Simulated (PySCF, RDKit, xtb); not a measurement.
# Si2H4O: a search for the lowest isomer, part 2 of 3

Only the formula Si2H4O is given. Aim: find the structure of lowest free energy at 298.15 K, then its properties.

xtb, the unnamed code and PySCF; isolated molecules. Earlier steps stand in the parts before.

## (6) Ranking at PBE0-D3(BJ)/def2-SVP

```csv
label,spin,r2SCAN-D4/def2-SVP (kcal/mol),"PBE0-D3(BJ)/def2-SVP, relaxed (kcal/mol)"
c886a,singlet,0.6,0.0
c916,singlet,0.0,2.2
c472a,singlet,17.7,21.2
```

c886a: Bond lengths: O1–Si2 1.667 Å, O1–Si3 1.673 Å, Si2–H4 1.557 Å, Si3–H5 1.490 Å, Si3–H6 1.490 Å, Si3–H7 1.494 Å. Angles: Si2–O1–Si3 143.3°, O1–Si2–H4 97.6°, O1–Si3–H5 108.7°, O1–Si3–H6 108.7°, O1–Si3–H7 109.8°, H5–Si3–H6 109.6°, H5–Si3–H7 110.0°, H6–Si3–H7 110.0°.

c916: Bond lengths: O1–Si2 1.719 Å, O1–Si3 1.719 Å, Si2–Si3 2.209 Å, Si3–H4 1.490 Å, Si2–H5 1.490 Å, Si2–H6 1.490 Å, Si3–H7 1.490 Å. Some angles: O1–Si2–Si3 50.0°, Si2–O1–Si3 79.9°, O1–Si3–Si2 50.0°, O1–Si2–H5 114.3°, O1–Si2–H6 114.3°, Si3–Si2–H5 124.3°, Si3–Si2–H6 124.3°, O1–Si3–H4 114.3°, O1–Si3–H7 114.3°, Si2–Si3–H4 124.3°.

c472a: Bond lengths: O1–Si2 1.538 Å, Si2–Si3 2.355 Å, Si2–H4 1.502 Å, Si3–H5 1.494 Å, Si3–H6 1.493 Å, Si3–H7 1.493 Å. Angles: O1–Si2–Si3 121.9°, O1–Si2–H4 122.4°, Si3–Si2–H4 115.8°, Si2–Si3–H5 110.2°, Si2–Si3–H6 108.3°, Si2–Si3–H7 108.3°, H5–Si3–H6 110.0°, H5–Si3–H7 110.1°, H6–Si3–H7 109.9°.

## (7) Are they minima? Harmonic frequencies

The lowest few go on as finalists. In this search the thermal terms come from GFN2-xTB at its own nearest minimum. The first, c886a:

The input, start.xyz:

```xyz
7
c886a
O      0.032512    -0.019174     2.258362
Si     0.449717     0.137249     3.864610
Si    -0.100135     0.824070     0.818957
H      0.814061     1.650982     3.835173
H     -1.512289     0.747987     0.348749
H      0.796956     0.192394    -0.189706
H      0.292178     2.250612     1.029065
```

Started as:

```console
$ xtb start.xyz --gfn 2 --ohess tight
```

What it wrote (excerpt; [...] marks lines left out):

```text
[...]
         ::                     SUMMARY                     ::
         :::::::::::::::::::::::::::::::::::::::::::::::::::::
         :: total energy              -9.615485897376 Eh    ::
         :: gradient norm              0.000188421146 Eh/a0 ::
         :: HOMO-LUMO gap              2.595473446247 eV    ::
         ::.................................................::
         :: SCC energy                -9.678210284923 Eh    ::
         :: -> isotropic ES            0.037449740470 Eh    ::
         :: -> anisotropic ES         -0.003351276316 Eh    ::
         :: -> anisotropic XC         -0.006852956823 Eh    ::
         :: -> dispersion             -0.004286768904 Eh    ::
         :: repulsion energy           0.062724387547 Eh    ::
         :: add. restraining           0.000000000000 Eh    ::
         :: total charge              -0.000000000000 e     ::
         :::::::::::::::::::::::::::::::::::::::::::::::::::::
[...]
          | TOTAL ENERGY               -9.615485897376 Eh   |
          | TOTAL ENTHALPY             -9.574307630454 Eh   |
          | TOTAL FREE ENERGY          -9.610033259567 Eh   |
          | GRADIENT NORM               0.000188579248 Eh/α |
[...]
```

## (8) Zero-point energy and free-energy terms

As xtb prints them, at 298.15 K, with its own treatment of low modes:

```csv
label,SMILES,spin,lowest mode (cm⁻¹),zero-point (kcal/mol),G − E (kcal/mol)
c886a,[SiH]O[SiH3],singlet,47,21.6,3.4
c916,O1[SiH2][SiH2]1,singlet,269,22.3,5.6
c472a,O=[SiH][SiH3],singlet,16,21.9,3.8
```

## (9) Energies at the top level

Single points at CCSD(T)/def2-SVP + MP2/def2-TZVPP - MP2/def2-SVP on the refined geometries decide the order.

c886a, CCSD(T)/def2-SVP:

The input, calc.py:

```python
from pyscf import gto, cc

mol = gto.M(
    atom='''
O    0.032512  -0.019174   2.258362
Si   0.449717   0.137249   3.864610
Si  -0.100135   0.824070   0.818957
H    0.814061   1.650982   3.835173
H   -1.512289   0.747987   0.348749
H    0.796956   0.192394  -0.189706
H    0.292178   2.250612   1.029065
''',
    verbose=3,
    max_memory=3720,
    basis='def2-svp',
)

mf = mol.RHF()
mf.conv_tol = 1e-09
mf.max_cycle = 100
mf.kernel()
if not mf.converged:
    mf = mf.newton().run(mf.mo_coeff, mf.mo_occ)

mycc = cc.CCSD(mf, frozen=11)
mycc.kernel()
e_t = mycc.ccsd_t()
e_tot = mycc.e_tot + e_t
print(f'total energy: {e_tot:.8f} hartree')
```

Started as:

```console
$ OMP_NUM_THREADS=2 python calc.py
```

What it wrote:

```text
converged SCF energy = -654.836284105383
E(CCSD) = -655.2435167312472  E_corr = -0.4072326258640725
CCSD(T) correction = -0.00978692955964106
total energy: -655.25330366 hartree
```

Wall time 3.9 s (2 threads of Arm Neoverse V2, shared host); peak memory 0.22 GiB.

## (10) c886a at MP2/def2-TZVPP

The input, run.py:

```python
from pyscf import gto, scf, mp

mol = gto.M(
    atom=[
    ('O', (0.032512, -0.019174, 2.258362)),
    ('Si', (0.449717, 0.137249, 3.864610)),
    ('Si', (-0.100135, 0.824070, 0.818957)),
    ('H', (0.814061, 1.650982, 3.835173)),
    ('H', (-1.512289, 0.747987, 0.348749)),
    ('H', (0.796956, 0.192394, -0.189706)),
    ('H', (0.292178, 2.250612, 1.029065)),
],
    verbose=3,
    basis='def2-tzvpp',
    max_memory=3720,
    charge=0,
)

hf = scf.RHF(mol)
hf.max_cycle = 100
hf.conv_tol = 1e-09
hf.kernel()
if not hf.converged:
    hf = hf.newton().run(hf.mo_coeff, hf.mo_occ)

pt = mp.MP2(hf, frozen=11).run()
e_tot = pt.e_tot
print('Final energy', e_tot)
```

Started as:

```console
$ OMP_NUM_THREADS=2 python run.py
```

What it wrote:

```text
converged SCF energy = -655.14493522955
E(RMP2) = -655.608444026099  E_corr = -0.463508796548819
E(SCS-RMP2) = -655.619186227716  E_corr = -0.474250998165905
Final energy -655.6084440260992
```

It took 6 s on 2 threads of Arm Neoverse V2, shared host; peak memory 1.1 GiB.

## (11) c916 at CCSD(T)/def2-SVP

The input, run.py:

```python
from pyscf import gto, cc

system = gto.Mole()
system.atom = [
    ('O', (-0.119988, -0.523140, -1.110974)),
    ('Si', (-0.055377, -0.928478, 0.558491)),
    ('Si', (0.677763, 0.869330, -0.494631)),
    ('H', (2.073194, 1.044091, -0.986472)),
    ('H', (0.782385, -2.121157, 0.867222)),
    ('H', (-1.388419, -1.031185, 1.215894)),
    ('H', (-0.097794, 2.133397, -0.637468)),
]
system.verbose = 3
system.basis = 'def2-svp'
system.charge = 0
system.max_memory = 3720
system.build()

mf = system.RHF()
mf.max_cycle = 100
mf.conv_tol = 1e-09
mf.kernel()
if not mf.converged:
    mf = mf.newton().run(mf.mo_coeff, mf.mo_occ)

mycc = cc.CCSD(mf, frozen=11)
mycc.kernel()
e_t = mycc.ccsd_t()
e_final = mycc.e_tot + e_t
print('E(%s) = %.9f' % ('CCSD(T)', e_final))
```

Started as:

```console
$ OMP_NUM_THREADS=2 python run.py
```

What it wrote:

```text
converged SCF energy = -654.810940362569
E(CCSD) = -655.2264524387286  E_corr = -0.4155120761600514
CCSD(T) correction = -0.0121235547915078
E(CCSD(T)) = -655.238575994
```

Run time: 3.9 s. Hardware: 2 threads of Arm Neoverse V2, shared host; peak memory 0.22 GiB.

## (12) The ranking

Energies in kcal/mol from c886a; G adds the thermal terms to the CCSD(T)/def2-SVP + MP2/def2-TZVPP - MP2/def2-SVP energy. The columns left of the relaxed level are at the tight-binding geometries.

```csv
label,SMILES,spin,GFN2-xTB,HF/STO-3G,r2SCAN-D4/def2-SVP,PBE0-D3(BJ)/def2-SVP,HF/def2-SVP,MP2/def2-SVP,CCSD(T)/def2-SVP + MP2/def2-TZVPP - MP2/def2-SVP,G,share at equilibrium,T1
c886a,[SiH]O[SiH3],singlet,0.0,0.0,0.0,0.0,0.0,0.0,0.0,0.0,100.0 %,0.016
c916,O1[SiH2][SiH2]1,singlet,22.3,23.6,-0.6,2.2,15.9,6.4,6.2,8.4,< 0.1 %,0.016
c472a,O=[SiH][SiH3],singlet,4.2,32.2,17.1,21.2,36.5,22.3,23.4,23.8,< 0.1 %,0.023
```

Lowest found: c886a, `[SiH]O[SiH3]`, a singlet. Bond lengths: O1–Si2 1.667 Å, O1–Si3 1.673 Å, Si2–H4 1.557 Å, Si3–H5 1.490 Å, Si3–H6 1.490 Å, Si3–H7 1.494 Å. Angles: Si2–O1–Si3 143.3°, O1–Si2–H4 97.6°, O1–Si3–H5 108.7°, O1–Si3–H6 108.7°, O1–Si3–H7 109.8°, H5–Si3–H6 109.6°, H5–Si3–H7 110.0°, H6–Si3–H7 110.0°.

```xyz
7

O     0.0325   -0.0192    2.2584
Si    0.4497    0.1372    3.8646
Si   -0.1001    0.8241    0.8190
H     0.8141    1.6510    3.8352
H    -1.5123    0.7480    0.3487
H     0.7970    0.1924   -0.1897
H     0.2922    2.2506    1.0291
```

## (13) Density, orbitals and dipole (PBE0/def2-TZVPD)

The input, input.xyz:

```xyz
7
H4OSi2
O      0.032512    -0.019174     2.258362
Si     0.449717     0.137249     3.864610
Si    -0.100135     0.824070     0.818957
H      0.814061     1.650982     3.835173
H     -1.512289     0.747987     0.348749
H      0.796956     0.192394    -0.189706
H      0.292178     2.250612     1.029065
```

The input, calc.py:

```python
from pyscf import gto, dft

mol = gto.M(
    atom='input.xyz',
    basis='def2-tzvpd',
    verbose=3,
    max_memory=3720,
    charge=0,
)

mf = dft.RKS(mol)
mf.xc = 'pbe0'
mf = mf.density_fit(auxbasis='def2-universal-jkfit')
mf.max_cycle = 100
mf.conv_tol = 1e-09
mf.grids.level = 3
mf.kernel()
if not mf.converged:
    mf = mf.newton().run(mf.mo_coeff, mf.mo_occ)

e_tot = mf.e_tot
print('E = %.10f Eh' % e_tot)
grad = mf.nuc_grad_method().kernel()
mf.analyze()
```

Started as:

```console
$ OMP_NUM_THREADS=2 python calc.py
```

What it wrote:

```text
converged SCF energy = -656.352038719375
E = -656.3520387194 Eh
--------------- DFRKS gradients ---------------
         x                y                z
0 O    -0.0016414050    -0.0061940830    -0.0006701763
1 Si     0.0024570577    -0.0018812248     0.0123857690
2 Si    -0.0011500075     0.0034496438    -0.0084230312
3 H     0.0005599844     0.0023453599    -0.0000812516
4 H    -0.0023788594     0.0001449489    -0.0012638532
5 H     0.0014394732    -0.0007744756    -0.0021537922
6 H     0.0007518506     0.0029285246     0.0002003466
----------------------------------------------
**** MO energy ****
MO #1   energy= -66.2831109718149  occ= 2
MO #2   energy= -66.272755379998   occ= 2
MO #3   energy= -19.2269561543811  occ= 2
MO #4   energy= -5.35659749402417  occ= 2
MO #5   energy= -5.35105680430589  occ= 2
MO #6   energy= -3.69411843946672  occ= 2
MO #7   energy= -3.68929007858308  occ= 2
MO #8   energy= -3.68626758795842  occ= 2
MO #9   energy= -3.68490975360159  occ= 2
MO #10  energy= -3.68404513674342  occ= 2
MO #11  energy= -3.68400966367077  occ= 2
MO #12  energy= -1.02690832394423  occ= 2
MO #13  energy= -0.601352885541772 occ= 2
MO #14  energy= -0.50449618702298  occ= 2
MO #15  energy= -0.435604246846357 occ= 2
MO #16  energy= -0.418776600010113 occ= 2
MO #17  energy= -0.392902578220292 occ= 2
MO #18  energy= -0.344135975450889 occ= 2
MO #19  energy= -0.34095168635117  occ= 2
MO #20  energy= -0.243145815459911 occ= 2
MO #21  energy= -0.0845222296119772 occ= 0
MO #22  energy= -0.017068893144555 occ= 0
MO #23  energy= 0.013330696660047  occ= 0
MO #24  energy= 0.026441542704686  occ= 0
MO #25  energy= 0.0369189375468317 occ= 0
MO #26  energy= 0.0406351555289997 occ= 0
MO #27  energy= 0.0450039157210311 occ= 0
MO #28  energy= 0.0680700079039856 occ= 0
MO #29  energy= 0.0751934842953131 occ= 0
MO #30  energy= 0.0759700439639859 occ= 0
MO #31  energy= 0.0957661168898319 occ= 0
MO #32  energy= 0.0961810952067891 occ= 0
MO #33  energy= 0.107234857139337  occ= 0
MO #34  energy= 0.110737681975484  occ= 0
MO #35  energy= 0.123502853635585  occ= 0
MO #36  energy= 0.127837005209049  occ= 0
MO #37  energy= 0.151558076669518  occ= 0
MO #38  energy= 0.171870217434811  occ= 0
MO #39  energy= 0.173979418296302  occ= 0
MO #40  energy= 0.177077761431702  occ= 0
MO #41  energy= 0.190825001155448  occ= 0
MO #42  energy= 0.1986682256391    occ= 0
MO #43  energy= 0.205483342339675  occ= 0
MO #44  energy= 0.217870523517813  occ= 0
MO #45  energy= 0.221759819875846  occ= 0
MO #46  energy= 0.23525844471327   occ= 0
MO #47  energy= 0.238264406451115  occ= 0
MO #48  energy= 0.244459366779682  occ= 0
MO #49  energy= 0.248874764249296  occ= 0
MO #50  energy= 0.272983862770756  occ= 0
MO #51  energy= 0.287220734822425  occ= 0
MO #52  energy= 0.287809954717155  occ= 0
MO #53  energy= 0.292761335559862  occ= 0
MO #54  energy= 0.305768921021911  occ= 0
MO #55  energy= 0.340640328411916  occ= 0
MO #56  energy= 0.345774447615684  occ= 0
MO #57  energy= 0.369695764927876  occ= 0
MO #58  energy= 0.372352297050668  occ= 0
MO #59  energy= 0.382203434971562  occ= 0
MO #60  energy= 0.385189451768821  occ= 0
MO #61  energy= 0.385998254142929  occ= 0
MO #62  energy= 0.387891003402142  occ= 0
MO #63  energy= 0.4164378302019    occ= 0
MO #64  energy= 0.441309619456854  occ= 0
MO #65  energy= 0.458902511474514  occ= 0
MO #66  energy= 0.474237013935102  occ= 0
MO #67  energy= 0.482324413237945  occ= 0
MO #68  energy= 0.495681715272736  occ= 0
MO #69  energy= 0.504902449303341  occ= 0
MO #70  energy= 0.516787774169054  occ= 0
MO #71  energy= 0.526035600748912  occ= 0
MO #72  energy= 0.530669952055986  occ= 0
MO #73  energy= 0.57400441893348   occ= 0
MO #74  energy= 0.582047243277419  occ= 0
MO #75  energy= 0.621246327799165  occ= 0
MO #76  energy= 0.635833180573972  occ= 0
MO #77  energy= 0.650780008357219  occ= 0
MO #78  energy= 0.659234453888001  occ= 0
MO #79  energy= 0.698641631774078  occ= 0
MO #80  energy= 0.748602162508647  occ= 0
MO #81  energy= 0.775818027346599  occ= 0
MO #82  energy= 0.802145675734206  occ= 0
MO #83  energy= 0.814447693806631  occ= 0
MO #84  energy= 0.878948756479083  occ= 0
MO #85  energy= 0.992593599782694  occ= 0
MO #86  energy= 1.01534083580726   occ= 0
MO #87  energy= 1.02459643292079   occ= 0
MO #88  energy= 1.03185973694949   occ= 0
MO #89  energy= 1.05284686308088   occ= 0
MO #90  energy= 1.06921645955172   occ= 0
MO #91  energy= 1.08413986381233   occ= 0
MO #92  energy= 1.09146350259018   occ= 0
MO #93  energy= 1.09583116625515   occ= 0
MO #94  energy= 1.11056970486388   occ= 0
MO #95  energy= 1.11835399390363   occ= 0
MO #96  energy= 1.15038905353554   occ= 0
MO #97  energy= 1.16429453408816   occ= 0
MO #98  energy= 1.18292346144429   occ= 0
MO #99  energy= 1.18881710381624   occ= 0
MO #100 energy= 1.2039949998793    occ= 0
MO #101 energy= 1.20646902352712   occ= 0
MO #102 energy= 1.22260078251404   occ= 0
MO #103 energy= 1.24253369889544   occ= 0
MO #104 energy= 1.25950721386908   occ= 0
MO #105 energy= 1.26602798360948   occ= 0
MO #106 energy= 1.39681199087449   occ= 0
MO #107 energy= 1.4178254100796    occ= 0
MO #108 energy= 1.43741232517971   occ= 0
MO #109 energy= 1.45834345502296   occ= 0
MO #110 energy= 1.47945235466746   occ= 0
MO #111 energy= 1.57070989836655   occ= 0
MO #112 energy= 1.59009206587971   occ= 0
MO #113 energy= 1.59732623774835   occ= 0
MO #114 energy= 1.64203957819768   occ= 0
MO #115 energy= 1.71541562129651   occ= 0
MO #116 energy= 1.8017540560757    occ= 0
MO #117 energy= 1.80881130010316   occ= 0
MO #118 energy= 1.89050859870168   occ= 0
MO #119 energy= 1.89721822565836   occ= 0
MO #120 energy= 1.91097034102185   occ= 0
MO #121 energy= 1.92702509285794   occ= 0
MO #122 energy= 2.00509596029057   occ= 0
MO #123 energy= 2.04102959751778   occ= 0
MO #124 energy= 2.06123150568244   occ= 0
MO #125 energy= 2.09122300873935   occ= 0
MO #126 energy= 2.11305292258967   occ= 0
MO #127 energy= 2.15435726558541   occ= 0
MO #128 energy= 2.28076575208745   occ= 0
MO #129 energy= 2.43974267146746   occ= 0
MO #130 energy= 2.46194051163055   occ= 0
MO #131 energy= 2.54240778902673   occ= 0
MO #132 energy= 2.55600436262703   occ= 0
MO #133 energy= 2.60010323175878   occ= 0
MO #134 energy= 2.85328756929563   occ= 0
MO #135 energy= 2.85588712461589   occ= 0
MO #136 energy= 2.90099295249932   occ= 0
MO #137 energy= 2.94984264539626   occ= 0
MO #138 energy= 3.00872849845377   occ= 0
MO #139 energy= 3.02572568247228   occ= 0
MO #140 energy= 3.54268082451528   occ= 0
MO #141 energy= 3.59060270535406   occ= 0
MO #142 energy= 5.14401339915968   occ= 0
MO #143 energy= 5.15875625642767   occ= 0
MO #144 energy= 5.20906590734365   occ= 0
MO #145 energy= 5.21404808596292   occ= 0
MO #146 energy= 5.33634325490201   occ= 0
MO #147 energy= 5.33988648180795   occ= 0
MO #148 energy= 5.37808176594275   occ= 0
MO #149 energy= 6.21072943905371   occ= 0
MO #150 energy= 6.32199602882998   occ= 0
MO #151 energy= 6.33191660587403   occ= 0
MO #152 energy= 6.35807158031855   occ= 0
MO #153 energy= 6.44849476504814   occ= 0
MO #154 energy= 6.4859688556987    occ= 0
MO #155 energy= 6.56731674423196   occ= 0
MO #156 energy= 6.64265683151398   occ= 0
MO #157 energy= 6.67209012196982   occ= 0
MO #158 energy= 6.84847391446452   occ= 0
MO #159 energy= 7.07855403846501   occ= 0
MO #160 energy= 10.9594114330562   occ= 0
MO #161 energy= 11.408056683178    occ= 0
MO #162 energy= 43.972082508456    occ= 0
 ** Mulliken atomic charges  **
charge of    0O =     -0.77345
charge of    1Si =      0.49745
charge of    2Si =      0.73367
charge of    3H =     -0.14263
charge of    4H =     -0.10329
charge of    5H =     -0.10335
charge of    6H =     -0.10839
Dipole moment(X, Y, Z, Debye):  0.00257,  0.58729, -0.59893
```

Run time: 12 s. Hardware: 2 threads of Arm Neoverse V2, shared host; peak memory 1.4 GiB.

## (14) Electronic excitations (TD-CAM-B3LYP/def2-SVPD)

An in-house driver calls PySCF's response routines at TD-CAM-B3LYP/def2-SVPD; it has no typed input.

What it wrote:

```text
coarse grid: 6816 points
cycle   1  E = -656.1857625290  dE = -4.630e-02  |g| = 7.143e-01  |ddm| = 2.623e+00
cycle   2  E = -656.0207941484  dE =  1.650e-01  |g| = 1.171e+00  |ddm| = 1.553e+00
cycle   3  E = -656.2861353955  dE = -2.653e-01  |g| = 4.731e-02  |ddm| = 9.175e-01
cycle   4  E = -656.2867751837  dE = -6.398e-04  |g| = 1.137e-02  |ddm| = 1.342e-01
cycle   5  E = -656.2868164808  dE = -4.130e-05  |g| = 1.425e-03  |ddm| = 2.549e-02
cycle   6  E = -656.2868175550  dE = -1.074e-06  |g| = 4.585e-04  |ddm| = 6.243e-03
final grid: 56552 points
cycle   7  E = -656.3774394337  dE = -3.035e-06  |g| = 4.135e-04  |ddm| = 1.177e-02
cycle   8  E = -656.3774394655  dE = -3.184e-08  |g| = 2.979e-04  |ddm| = 1.538e-03
cycle   9  E = -656.3774394783  dE = -1.280e-08  |g| = 1.540e-04  |ddm| = 3.171e-04
cycle  10  E = -656.3774394831  dE = -4.763e-09  |g| = 2.066e-05  |ddm| = 1.984e-04
cycle  11  E = -656.3774394832  dE = -1.546e-10  |g| = 3.748e-06  |ddm| = 5.402e-05
converged SCF energy = -656.3774394832

Static polarisability (au): isotropic 61.610, principal 54.353 59.737 70.739

Singlet excitations
state   eV       nm        f      main configurations
  1   2.9927    414.3   0.01828   H->L 0.98
  2   5.4271    228.5   0.04815   H->L+1 0.89
  3   6.1603    201.3   0.01443   H-1->L 0.85, H-3->L 0.11
  4   6.4338    192.7   0.13911   H->L+3 0.53, H->L+2 0.41
  5   6.8616    180.7   0.09797   H-2->L 0.91
  6   7.2504    171.0   0.00537   H->L+2 0.53, H->L+3 0.31
  7   7.3020    169.8   0.01703   H->L+4 0.89
  8   7.5373    164.5   0.23715   H->L+5 0.61, H->L+6 0.27

Triplet excitations (Tamm-Dancoff, eV): 1.7326 4.5333 5.6006
```

It took 3.6 s on 2 threads of Arm Neoverse V2, shared host; peak memory 0.37 GiB.

The roots found:

```
excited state  energy (eV)  strength
            1        2.993    0.0183
            2        5.427    0.0481
            3        6.160    0.0144
            4        6.434    0.1391
            5        6.862    0.0980
            6        7.250    0.0054
            7        7.302    0.0170
            8        7.537    0.2371
```

## (15) NMR shieldings (GIAO PBE0/pcSseg-1)

An in-house driver calls PySCF's response routines at GIAO PBE0/pcSseg-1; it has no typed input.

What it wrote:

```text
coarse grid: 6816 points
cycle   1  E = -656.1369739069  dE =  2.713e-02  |g| = 7.422e-01  |ddm| = 2.393e+00
cycle   2  E = -655.7588846929  dE =  3.781e-01  |g| = 1.532e+00  |ddm| = 1.406e+00
cycle   3  E = -656.2349565109  dE = -4.761e-01  |g| = 9.085e-02  |ddm| = 1.087e+00
cycle   4  E = -656.2369966995  dE = -2.040e-03  |g| = 2.657e-02  |ddm| = 1.367e-01
cycle   5  E = -656.2371664480  dE = -1.697e-04  |g| = 2.816e-03  |ddm| = 3.396e-02
cycle   6  E = -656.2371681627  dE = -1.715e-06  |g| = 6.580e-04  |ddm| = 4.065e-03
final grid: 56552 points
cycle   7  E = -656.2634001629  dE = -1.998e-06  |g| = 6.300e-03  |ddm| = 7.551e-03
cycle   8  E = -656.2633852479  dE =  1.492e-05  |g| = 1.098e-02  |ddm| = 9.199e-03
cycle   9  E = -656.2634065252  dE = -2.128e-05  |g| = 4.945e-04  |ddm| = 6.426e-03
cycle  10  E = -656.2634065771  dE = -5.193e-08  |g| = 4.347e-05  |ddm| = 6.220e-04
cycle  11  E = -656.2634065776  dE = -5.157e-10  |g| = 8.799e-06  |ddm| = 9.437e-05
converged SCF energy = -656.2634065776

GIAO shielding tensors (ppm)
atom      isotropic    diamagn.    paramagn.     s11        s22        s33       span
  0 O       67.526     395.406    -327.879   -129.015    -69.703    401.297    530.312
  1 Si     -85.042     874.236    -959.278   -837.335    225.975    356.234   1193.569
  2 Si     373.989     877.966    -503.977    307.512    355.111    459.345    151.833
  3 H       21.909      27.787      -5.878     17.064     20.841     27.821     10.758
  4 H       25.852      28.773      -2.922     23.150     24.652     29.752      6.602
  5 H       25.853      29.295      -3.442     23.149     24.651     29.759      6.610
  6 H       26.096      28.893      -2.797     24.109     24.265     29.914      5.805
```

Run time: 2.4 s. Hardware: 2 threads of Arm Neoverse V2, shared host; peak memory 0.32 GiB.

Isotropic shieldings, averaged over atoms that the bond graph makes equivalent (absolute, not shifts):

| atoms | shielding (ppm) |
| --- | --- |
| O1 | 67.5 |
| Si2 | -85.0 |
| Si3 | 374.0 |
| H4 | 21.91 |
| H5, H6, H7 | 25.93 |

(Part 2 of 3 ends here.)
